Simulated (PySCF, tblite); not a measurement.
# H₅O₂F, a solvent cluster: infrared bands, interaction energy, NMR shifts, spin-spin couplings and electronic excitations, part 2 of 4

tblite 0.8.0 and PySCF 2.14.0. Atoms count from 0, parts from 1. Earlier steps stand in the parts before.

### 6 Nuclear shieldings: PBE0/pcSseg-1

The job: settings as JSON, then the geometry in Å.

```
{"job": {"kind": "nmr", "xc": "PBE0", "basis": "pcSseg-1"}, "charge": 0, "multiplicity": 1, "parts": [{"atoms": "0-2", "charge": 0, "multiplicity": 1}, {"atoms": "3-5", "charge": 0, "multiplicity": 1}, {"atoms": "6-7", "charge": 0, "multiplicity": 1}]}
O      0.260463     0.159849    -0.276072
H     -0.676577     0.144095    -0.484768
H      0.333039    -0.055760     0.667104
O      1.860186     2.196899     0.485495
H      2.752389     2.171570     0.129418
H      1.306768     1.639890    -0.100629
F      1.217331     0.618279     2.322837
H      1.569523     1.303616     1.747358
```

Level: GIAO PBE0/pcSseg-1 NMR shielding, non-relativistic, gas phase.

Standard output:

```text
coarse grid: 6360 points
cycle   1  E = -252.8593337128  dE = -2.713e-02  |g| = 9.341e-01  |ddm| = 1.925e+00
cycle   2  E = -252.7824905556  dE =  7.684e-02  |g| = 1.175e+00  |ddm| = 1.030e+00
cycle   3  E = -253.0024840704  dE = -2.200e-01  |g| = 4.297e-02  |ddm| = 5.882e-01
cycle   4  E = -253.0026849994  dE = -2.009e-04  |g| = 2.650e-02  |ddm| = 3.006e-02
cycle   5  E = -253.0027825206  dE = -9.752e-05  |g| = 4.472e-03  |ddm| = 1.343e-02
cycle   6  E = -253.0027853343  dE = -2.814e-06  |g| = 2.869e-04  |ddm| = 2.152e-03
final grid: 60880 points
cycle   7  E = -253.0412548634  dE = -3.356e-05  |g| = 5.421e-03  |ddm| = 1.263e-02
cycle   8  E = -253.0412512156  dE =  3.648e-06  |g| = 7.232e-03  |ddm| = 5.846e-03
cycle   9  E = -253.0412593561  dE = -8.141e-06  |g| = 1.994e-04  |ddm| = 3.418e-03
cycle  10  E = -253.0412593616  dE = -5.488e-09  |g| = 1.105e-04  |ddm| = 1.555e-04
cycle  11  E = -253.0412593633  dE = -1.687e-09  |g| = 2.614e-05  |ddm| = 5.814e-05
cycle  12  E = -253.0412593634  dE = -1.068e-10  |g| = 5.226e-06  |ddm| = 1.550e-05
converged SCF energy = -253.0412593634

GIAO shielding tensors (ppm)
atom      isotropic    diamagn.    paramagn.     s11        s22        s33       span
  0 O      324.659     386.478     -61.819    287.185    321.560    365.233     78.049
  1 H       30.372      31.441      -1.069     22.857     23.996     44.262     21.404
  2 H       28.341      31.069      -2.727     18.168     23.073     43.783     25.615
  3 O      312.440     388.360     -75.920    275.657    310.090    351.574     75.918
  4 H       30.127      30.241      -0.114     23.036     23.949     43.396     20.359
  5 H       25.827      28.998      -3.171     14.260     18.372     44.848     30.588
  6 F      408.396     469.943     -61.547    340.962    370.998    513.229    172.267
  7 H       22.068      25.758      -3.690      7.136     10.974     48.094     40.958

== part 1 alone, relaxed ==
coarse grid: 2328 points
cycle   1  E = -76.2435081830  dE = -4.108e-03  |g| = 6.480e-01  |ddm| = 1.204e+00
cycle   2  E = -76.1921964000  dE =  5.131e-02  |g| = 8.540e-01  |ddm| = 7.463e-01
cycle   3  E = -76.3171906106  dE = -1.250e-01  |g| = 2.353e-02  |ddm| = 4.347e-01
cycle   4  E = -76.3172812630  dE = -9.065e-05  |g| = 2.884e-03  |ddm| = 1.053e-02
cycle   5  E = -76.3172824545  dE = -1.191e-06  |g| = 3.231e-04  |ddm| = 1.291e-03
final grid: 21952 points
cycle   6  E = -76.3320984969  dE = -7.076e-06  |g| = 2.987e-03  |ddm| = 6.050e-03
cycle   7  E = -76.3320975308  dE =  9.661e-07  |g| = 3.802e-03  |ddm| = 3.107e-03
cycle   8  E = -76.3320998479  dE = -2.317e-06  |g| = 9.505e-05  |ddm| = 1.780e-03
cycle   9  E = -76.3320998495  dE = -1.641e-09  |g| = 5.556e-06  |ddm| = 5.554e-05
cycle  10  E = -76.3320998495  dE = -6.438e-12  |g| = 7.905e-07  |ddm| = 3.968e-06
converged SCF energy = -76.3320998495

GIAO shielding tensors (ppm)
atom      isotropic    diamagn.    paramagn.     s11        s22        s33       span
  0 O      335.299     384.059     -48.759    312.759    337.619    355.519     42.760
  1 H       30.927      30.780       0.147     23.674     25.246     43.862     20.188
  2 H       30.927      30.780       0.147     23.674     25.245     43.862     20.188

== part 3 alone, relaxed ==
coarse grid: 1712 points
cycle   1  E = -100.2870883467  dE = -3.892e-02  |g| = 4.914e-01  |ddm| = 8.688e-01
cycle   2  E = -100.2730907351  dE =  1.400e-02  |g| = 6.190e-01  |ddm| = 4.848e-01
cycle   3  E = -100.3249245014  dE = -5.183e-02  |g| = 1.834e-02  |ddm| = 2.497e-01
cycle   4  E = -100.3249729798  dE = -4.848e-05  |g| = 3.248e-03  |ddm| = 8.721e-03
cycle   5  E = -100.3249742760  dE = -1.296e-06  |g| = 6.588e-05  |ddm| = 1.213e-03
final grid: 16976 points
cycle   6  E = -100.3345037829  dE = -9.381e-06  |g| = 3.178e-03  |ddm| = 6.243e-03
cycle   7  E = -100.3345031774  dE =  6.054e-07  |g| = 3.865e-03  |ddm| = 2.736e-03
cycle   8  E = -100.3345051176  dE = -1.940e-06  |g| = 3.137e-05  |ddm| = 1.489e-03
cycle   9  E = -100.3345051178  dE = -1.990e-10  |g| = 6.132e-06  |ddm| = 2.234e-05
converged SCF energy = -100.3345051178

GIAO shielding tensors (ppm)
atom      isotropic    diamagn.    paramagn.     s11        s22        s33       span
  0 F      410.515     464.813     -54.298    374.687    374.688    482.169    107.481
  1 H       29.251      29.559      -0.307     21.945     21.945     43.863     21.918
```

Wall time 4.5 s (1 thread of AMD EPYC 7R13, shared host); peak memory 0.38 GiB.

No reference compound was run at this level, so shieldings alone are listed.

| atoms | environment | σ (ppm) |
| --- | --- | --- |
| H7 | hydrogen on a fluorine | 22.07 |
| H5 | hydrogen on an oxygen | 25.83 |
| H2 | hydrogen on an oxygen | 28.34 |
| H4 | hydrogen on an oxygen | 30.13 |
| H1 | hydrogen on an oxygen | 30.37 |
| O3 | oxygen bonded to 2 H | 312.4 |
| O0 | oxygen bonded to 2 H | 324.7 |
| F6 | fluorine bonded to H | 408.4 |

Charges from the same density, by scheme (e):

| atoms | Mulliken | IAO | Hirshfeld | ESP fit |
| --- | --- | --- | --- | --- |
| O0 | -0.47 | -0.69 | -0.27 | -0.80 |
| O3 | -0.47 | -0.66 | -0.24 | -0.79 |
| F6 | -0.37 | -0.51 | -0.25 | -0.48 |

Against the parts alone, each relaxed by itself:

| atom | σ alone (ppm) | σ in the cluster | shift on binding (ppm) |
| --- | --- | --- | --- |
| O3 | 335.30 | 312.44 | +22.86 |
| O0 | 335.30 | 324.66 | +10.64 |
| F6 | 410.51 | 408.40 | +2.12 |
| H1 | 30.93 | 30.37 | +0.56 |
| H7 | 29.25 | 22.07 | +7.18 |
| H5 | 30.93 | 25.83 | +5.10 |
| H2 | 30.93 | 28.34 | +2.59 |
| H4 | 30.93 | 30.13 | +0.80 |

### 7 Indirect couplings: B3LYP/pcJ-1

The job: settings as JSON, then the geometry in Å.

```
{"job": {"kind": "j", "xc": "B3LYP", "basis": "pcJ-1"}, "charge": 0, "multiplicity": 1, "parts": [{"atoms": "0-2", "charge": 0, "multiplicity": 1}, {"atoms": "3-5", "charge": 0, "multiplicity": 1}, {"atoms": "6-7", "charge": 0, "multiplicity": 1}]}
O      0.260463     0.159849    -0.276072
H     -0.676577     0.144095    -0.484768
H      0.333039    -0.055760     0.667104
O      1.860186     2.196899     0.485495
H      2.752389     2.171570     0.129418
H      1.306768     1.639890    -0.100629
F      1.217331     0.618279     2.322837
H      1.569523     1.303616     1.747358
```

Level: B3LYP/pcJ-1 indirect spin-spin coupling, non-relativistic, gas phase.

Standard output:

```text
coarse grid: 6360 points
cycle   1  E = -253.1338293451  dE =  3.865e-03  |g| = 1.034e+00  |ddm| = 1.576e+00
cycle   2  E = -252.9848786796  dE =  1.490e-01  |g| = 1.431e+00  |ddm| = 1.161e+00
cycle   3  E = -253.3044061001  dE = -3.195e-01  |g| = 5.220e-02  |ddm| = 6.960e-01
cycle   4  E = -253.3046166707  dE = -2.106e-04  |g| = 3.981e-02  |ddm| = 3.988e-02
cycle   5  E = -253.3048301207  dE = -2.134e-04  |g| = 4.987e-03  |ddm| = 1.835e-02
cycle   6  E = -253.3048332411  dE = -3.120e-06  |g| = 3.863e-04  |ddm| = 2.214e-03
final grid: 60880 points
cycle   7  E = -253.3417039253  dE = -1.411e-04  |g| = 2.761e-03  |ddm| = 1.218e-02
cycle   8  E = -253.3417040114  dE = -8.614e-08  |g| = 1.943e-03  |ddm| = 1.909e-03
cycle   9  E = -253.3417044224  dE = -4.110e-07  |g| = 9.018e-04  |ddm| = 1.177e-03
cycle  10  E = -253.3417045305  dE = -1.080e-07  |g| = 5.063e-05  |ddm| = 3.868e-04
cycle  11  E = -253.3417045306  dE = -1.572e-10  |g| = 4.109e-05  |ddm| = 4.315e-05
cycle  12  E = -253.3417045309  dE = -2.582e-10  |g| = 5.369e-06  |ddm| = 2.002e-05
converged SCF energy = -253.3417045309

Indirect spin-spin couplings (Hz)
  i      j    bonds     total        FC       PSO       DSO        SD
  0 O    1 H    1    -80.523   -67.349   -12.754    -0.147    -0.274
  0 O    2 H    1    -80.808   -70.707    -9.841    -0.202    -0.057
  0 O    3 O   99      3.202     3.637    -0.503     0.003     0.065
  0 O    4 H   99      0.440     0.284    -0.004     0.146     0.014
  0 O    5 H   99      6.622     6.517     0.797    -0.536    -0.157
  0 O    6 F   99      3.137    -0.109     3.700     0.006    -0.460
  0 O    7 H   99      0.175     0.183     0.069    -0.117     0.041
  1 H    2 H    2     -7.444    -9.204     7.591    -6.567     0.735
  1 H    4 H   99     -0.354    -0.125     2.131    -2.372     0.012
  1 H    5 H   99     -0.529    -0.529     1.152    -1.202     0.050
  1 H    7 H   99     -0.178     0.014     1.263    -1.448    -0.007
  2 H    3 O   99      0.499     0.488    -0.003    -0.031     0.045
  2 H    4 H   99     -0.192     0.017     1.265    -1.467    -0.007
  2 H    5 H   99      0.257     0.144    -1.611     1.669     0.055
  2 H    6 F   99    -12.998   -14.364    -2.552     2.868     1.050
  2 H    7 H   99      0.218     0.084    -2.361     2.464     0.032
  3 O    4 H    1    -81.341   -68.199   -12.717    -0.171    -0.253
  3 O    5 H    1    -80.334   -71.981    -8.179    -0.233     0.059
  3 O    6 F   99    -18.431   -25.339     9.006     0.011    -2.108
  3 O    7 H   99      6.397     6.564     0.921    -0.718    -0.370
  4 H    5 H    2     -7.445    -8.910     7.064    -6.303     0.705
  4 H    6 F   99     -0.562    -0.749     1.112    -1.628     0.704
  4 H    7 H   99     -0.172    -0.291     0.769    -0.771     0.122
  5 H    6 F   99     -5.095    -5.651     1.319    -0.133    -0.631
  5 H    7 H   99     -0.380    -0.702    -2.104     2.275     0.150
  6 F    7 H    1    340.401   226.166   122.588     1.903   -10.256

== part 1 alone, relaxed ==
coarse grid: 2328 points
cycle   1  E = -76.3259579021  dE =  1.318e-02  |g| = 7.132e-01  |ddm| = 9.769e-01
cycle   2  E = -76.2352210330  dE =  9.074e-02  |g| = 1.028e+00  |ddm| = 8.167e-01
cycle   3  E = -76.4126997288  dE = -1.775e-01  |g| = 2.629e-02  |ddm| = 4.964e-01
cycle   4  E = -76.4128069499  dE = -1.072e-04  |g| = 4.480e-03  |ddm| = 1.216e-02
cycle   5  E = -76.4128095460  dE = -2.596e-06  |g| = 3.966e-04  |ddm| = 1.733e-03
final grid: 21952 points
cycle   6  E = -76.4283543487  dE = -4.342e-05  |g| = 1.626e-03  |ddm| = 4.683e-03
cycle   7  E = -76.4283542896  dE =  5.912e-08  |g| = 1.302e-03  |ddm| = 1.052e-03
cycle   8  E = -76.4283545148  dE = -2.252e-07  |g| = 5.608e-04  |ddm| = 7.971e-04
cycle   9  E = -76.4283545615  dE = -4.670e-08  |g| = 6.168e-06  |ddm| = 2.349e-04
cycle  10  E = -76.4283545615  dE = -6.850e-12  |g| = 1.290e-06  |ddm| = 4.302e-06
converged SCF energy = -76.4283545615

Indirect spin-spin couplings (Hz)
  i      j    bonds     total        FC       PSO       DSO        SD
  0 O    1 H    1    -70.331   -56.726   -13.254    -0.065    -0.286
  0 O    2 H    1    -70.330   -56.725   -13.254    -0.065    -0.286
  1 H    2 H    2     -7.380    -9.755     8.753    -7.197     0.820

== part 3 alone, relaxed ==
coarse grid: 1712 points
cycle   1  E = -100.3927365151  dE = -3.062e-02  |g| = 5.285e-01  |ddm| = 6.932e-01
cycle   2  E = -100.3652953607  dE =  2.744e-02  |g| = 7.299e-01  |ddm| = 5.186e-01
cycle   3  E = -100.4350222138  dE = -6.973e-02  |g| = 2.142e-02  |ddm| = 2.796e-01
cycle   4  E = -100.4350866028  dE = -6.439e-05  |g| = 4.179e-03  |ddm| = 1.049e-02
cycle   5  E = -100.4350885889  dE = -1.986e-06  |g| = 7.816e-05  |ddm| = 1.448e-03
final grid: 16976 points
cycle   6  E = -100.4417517433  dE = -4.276e-05  |g| = 2.683e-03  |ddm| = 5.312e-03
cycle   7  E = -100.4417512352  dE =  5.081e-07  |g| = 3.298e-03  |ddm| = 2.217e-03
cycle   8  E = -100.4417525951  dE = -1.360e-06  |g| = 1.439e-04  |ddm| = 1.243e-03
cycle   9  E = -100.4417525973  dE = -2.171e-09  |g| = 1.038e-05  |ddm| = 4.963e-05
cycle  10  E = -100.4417525973  dE = -1.560e-11  |g| = 1.357e-06  |ddm| = 5.680e-06
converged SCF energy = -100.4417525973

Indirect spin-spin couplings (Hz)
  i      j    bonds     total        FC       PSO       DSO        SD
  0 F    1 H    1    365.088   153.482   218.342     0.320    -7.056
```

Wall time 8.4 s (1 thread of AMD EPYC 7R13, shared host); peak memory 0.53 GiB.

A choice of the couplings up to four bonds, sorted by the number of bonds; isotopes 19F, 1H, 17O:

| pair | bonds | J (Hz) | Fermi contact (Hz) |
| --- | --- | --- | --- |
| F6–H7 | 1 | 340.4 | 226.2 |
| O3–H4 | 1 | -81.3 | -68.2 |
| O0–H2 | 1 | -80.8 | -70.7 |
| O0–H1 | 1 | -80.5 | -67.3 |
| O3–H5 | 1 | -80.3 | -72.0 |
| H4–H5 | 2 | -7.4 | -8.9 |
| H1–H2 | 2 | -7.4 | -9.2 |

Quadrupole couplings from the field gradients of the same density:

| atom | isotope | eQq/h (MHz) | η |
| --- | --- | --- | --- |
| O0 | 17O | 10.6 | 0.81 |
| O3 | 17O | 9.515 | 0.90 |

What binding changes (parts relaxed alone, same level, their own basis):

| pair | alone (Hz) | in the cluster | change (Hz) |
| --- | --- | --- | --- |
| F6–H7 | 365.1 | 340.4 | -24.7 |
| O3–H4 | -70.3 | -81.3 | -11.0 |
| O0–H2 | -70.3 | -80.8 | -10.5 |
| O0–H1 | -70.3 | -80.5 | -10.2 |
| O3–H5 | -70.3 | -80.3 | -10.0 |
| H4–H5 | -7.4 | -7.4 | -0.1 |

### 8 Ultraviolet spectrum: B3LYP/def2-SVPD

The job: settings as JSON, then the geometry in Å.

```
{"job": {"kind": "uv", "xc": "B3LYP", "basis": "def2-SVPD", "nstates": 6, "ntriplets": 2, "ip": false}, "charge": 0, "multiplicity": 1, "parts": [{"atoms": "0-2", "charge": 0, "multiplicity": 1}, {"atoms": "3-5", "charge": 0, "multiplicity": 1}, {"atoms": "6-7", "charge": 0, "multiplicity": 1}]}
O      0.260463     0.159849    -0.276072
H     -0.676577     0.144095    -0.484768
H      0.333039    -0.055760     0.667104
O      1.860186     2.196899     0.485495
H      2.752389     2.171570     0.129418
H      1.306768     1.639890    -0.100629
F      1.217331     0.618279     2.322837
H      1.569523     1.303616     1.747358
```

With the program's defaults for keys left out, this is: TDDFT B3LYP/def2-SVPD, vertical, gas phase, core orbitals frozen in the response.

Standard output:

```text
coarse grid: 6360 points
cycle   1  E = -252.9709412462  dE = -7.994e-03  |g| = 9.393e-01  |ddm| = 2.341e+00
cycle   2  E = -252.7587037122  dE =  2.122e-01  |g| = 1.434e+00  |ddm| = 1.507e+00
cycle   3  E = -253.1282098872  dE = -3.695e-01  |g| = 5.743e-02  |ddm| = 8.828e-01
cycle   4  E = -253.1286030396  dE = -3.932e-04  |g| = 3.923e-02  |ddm| = 5.856e-02
cycle   5  E = -253.1288493308  dE = -2.463e-04  |g| = 6.681e-03  |ddm| = 2.590e-02
cycle   6  E = -253.1288566825  dE = -7.352e-06  |g| = 6.782e-04  |ddm| = 4.847e-03
final grid: 60880 points
cycle   7  E = -253.1680054441  dE = -4.414e-05  |g| = 1.737e-03  |ddm| = 3.053e-02
cycle   8  E = -253.1680053493  dE =  9.482e-08  |g| = 2.057e-03  |ddm| = 2.382e-03
cycle   9  E = -253.1680060688  dE = -7.195e-07  |g| = 3.739e-04  |ddm| = 1.416e-03
cycle  10  E = -253.1680060926  dE = -2.383e-08  |g| = 1.128e-04  |ddm| = 2.964e-04
cycle  11  E = -253.1680060946  dE = -1.938e-09  |g| = 4.744e-05  |ddm| = 9.035e-05
cycle  12  E = -253.1680060949  dE = -3.673e-10  |g| = 4.831e-06  |ddm| = 3.316e-05
converged SCF energy = -253.1680060949

Static polarisability (au): isotropic 24.808, principal 21.243 25.523 27.658

Singlet excitations
state   eV       nm        f      main configurations
  1   7.9588    155.8   0.07414   H->L 0.90
  2   8.2402    150.5   0.04049   H-1->L 0.85
  3   8.8945    139.4   0.00358   H->L+1 0.87
  4   9.1183    136.0   0.00601   H-1->L+1 0.88
  5   9.4378    131.4   0.01126   H-3->L 0.49, H-2->L 0.41
  6   9.5094    130.4   0.00821   H-2->L 0.55, H-3->L 0.43

Triplet excitations (Tamm-Dancoff, eV): 7.5442 7.8579

== part 1 alone, relaxed ==
coarse grid: 2328 points
cycle   1  E = -76.2835111216  dE =  3.615e-03  |g| = 6.490e-01  |ddm| = 1.380e+00
cycle   2  E = -76.1167750957  dE =  1.667e-01  |g| = 1.130e+00  |ddm| = 9.836e-01
cycle   3  E = -76.3643386141  dE = -2.476e-01  |g| = 3.226e-02  |ddm| = 6.193e-01
cycle   4  E = -76.3645550660  dE = -2.165e-04  |g| = 5.955e-03  |ddm| = 2.596e-02
cycle   5  E = -76.3645610305  dE = -5.965e-06  |g| = 8.842e-04  |ddm| = 3.245e-03
final grid: 21952 points
cycle   6  E = -76.3803906784  dE = -9.233e-06  |g| = 6.215e-04  |ddm| = 9.522e-03
cycle   7  E = -76.3803907152  dE = -3.683e-08  |g| = 5.035e-04  |ddm| = 7.755e-04
cycle   8  E = -76.3803907508  dE = -3.562e-08  |g| = 2.457e-04  |ddm| = 4.048e-04
cycle   9  E = -76.3803907619  dE = -1.107e-08  |g| = 8.045e-06  |ddm| = 1.394e-04
cycle  10  E = -76.3803907619  dE = -1.563e-11  |g| = 1.668e-06  |ddm| = 6.716e-06
converged SCF energy = -76.3803907619

Static polarisability (au): isotropic 9.642, principal 9.215 9.575 10.135

Singlet excitations
state   eV       nm        f      main configurations
  1   7.3835    167.9   0.05260   H->L 1.00
  2   9.1590    135.4   0.00000   H->L+1 0.99
  3   9.4692    130.9   0.09758   H-1->L 0.97
  4  10.6793    116.1   0.00513   H->L+3 0.99
  5  11.0668    112.0   0.00099   H->L+2 0.91
  6  11.2782    109.9   0.01611   H-1->L+1 0.99

Triplet excitations (Tamm-Dancoff, eV): 6.9314 8.9024

== part 3 alone, relaxed ==
coarse grid: 1712 points
cycle   1  E = -100.3321417011  dE = -3.680e-02  |g| = 4.523e-01  |ddm| = 9.853e-01
cycle   2  E = -100.2845514306  dE =  4.759e-02  |g| = 7.254e-01  |ddm| = 6.512e-01
cycle   3  E = -100.3682290469  dE = -8.368e-02  |g| = 2.413e-02  |ddm| = 3.794e-01
cycle   4  E = -100.3683241277  dE = -9.508e-05  |g| = 3.076e-03  |ddm| = 1.721e-02
cycle   5  E = -100.3683253965  dE = -1.269e-06  |g| = 3.404e-04  |ddm| = 1.424e-03
final grid: 16976 points
cycle   6  E = -100.3767897590  dE = -1.223e-05  |g| = 1.882e-03  |ddm| = 8.386e-03
cycle   7  E = -100.3767892000  dE =  5.590e-07  |g| = 2.737e-03  |ddm| = 2.222e-03
cycle   8  E = -100.3767903729  dE = -1.173e-06  |g| = 5.949e-05  |ddm| = 1.433e-03
cycle   9  E = -100.3767903736  dE = -6.627e-10  |g| = 4.784e-06  |ddm| = 4.399e-05
converged SCF energy = -100.3767903736

Static polarisability (au): isotropic 5.574, principal 5.100 5.100 6.520

Singlet excitations
state   eV       nm        f      main configurations
  1   9.9904    124.1   0.03098   H->L 0.77, H-1->L 0.23
  2   9.9904    124.1   0.03098   H-1->L 0.77, H->L 0.23
  3  13.8801     89.3   0.13649   H-2->L 0.82, H->L+2 0.09, H-1->L+3 0.09
  4  13.9929     88.6   0.00000   H->L+3 0.49, H-1->L+2 0.49
  5  14.0089     88.5   0.00000   H-1->L+3 0.50, H->L+2 0.50
  6  14.0089     88.5   0.00000   H-1->L+2 0.50, H->L+3 0.50

Triplet excitations (Tamm-Dancoff, eV): 9.4957 9.4957
```

Run time: 5.5 s. Hardware: 1 thread of AMD EPYC 7R13, shared host; peak memory 0.48 GiB.

The orbitals next to the gap, with their largest atomic shares:

| orbital | eV | atoms |
| --- | --- | --- |
| HOMO−3 | -10.76 | F6 77 %, O0 8 %, O3 7 % |
| HOMO−2 | -10.74 | F6 86 %, O0 7 %, H7 4 % |
| HOMO−1 | -9.71 | O3 68 %, F6 11 %, O0 9 % |
| HOMO | -9.46 | O0 74 %, O3 12 %, H1 5 % |
| LUMO | -0.32 | O0 30 %, O3 25 %, H1 13 % |
| LUMO+1 | 0.45 | O3 29 %, O0 28 %, H4 18 % |
| LUMO+2 | 1.78 | O0 39 %, O3 27 %, F6 15 % |

With each of the 6 states as a Gaussian band of 0.4 eV half-width at 1/e, the curve within the window shown has maxima at 154 nm (ε 4,200), 132 nm (ε 940) L/(mol cm). Beyond the last state computed it falls off for lack of states. The curve at chosen wavelengths:

| nm | ε (L/mol/cm) |
| --- | --- |
| 126 | 395 |
| 128 | 672 |
| 129 | 793 |
| 131 | 930 |
| 133 | 906 |
| 134 | 848 |
| 136 | 700 |
| 138 | 578 |
| 139 | 552 |
| 141 | 619 |
| 143 | 912 |
| 144 | 1159 |
| 146 | 1836 |
| 148 | 2665 |
| 150 | 3457 |
| 151 | 3773 |
| 153 | 4134 |
| 155 | 4065 |
| 156 | 3875 |
| 158 | 3262 |
| 160 | 2487 |
| 161 | 2094 |
| 163 | 1387 |
| 165 | 840 |
| 166 | 634 |
| 168 | 339 |

Ground-state properties from the same run:

| property | computed |
| --- | --- |
| dipole moment (D) | 2.24 |
| polarisability (Å³) | 3.68 |
| HOMO–LUMO gap (eV) | 9.14 |
| −ε(HOMO) (eV) | 9.46 |

What binding changes (parts relaxed alone, same level, their own basis):

| part | S1 alone (eV) | f | α alone (Å³) |
| --- | --- | --- | --- |
| 1 | 7.38 | 0.053 | 1.43 |
| 2 | 7.38 | 0.053 | 1.43 |
| 3 | 9.99 | 0.031 | 0.83 |

(Continued in part 3 of 4.)
